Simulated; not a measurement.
Input:

Input:
```yaml
crystal:
  periodic: [false, false, false]
  atoms:
    - {symbol: O, position_ang: [-0.00000000, -0.00000000, -0.60212663]}
    - {symbol: O, position_ang: [0.00000000, 0.00000000, 0.60212663]}
basis:
  gaussian:
    orbitals: def2-TZVPD
hamiltonian:
  xc: {name: r2SCAN0}
magnetization: {spin_polarized: true, initial_magnetization: 2}
output: {forces: true}
```

**Question.** Which total energy does the run end on?

**Answer.** -150.29538 Eh (r2SCAN0/def2-TZVPD). The basis has 80 functions.
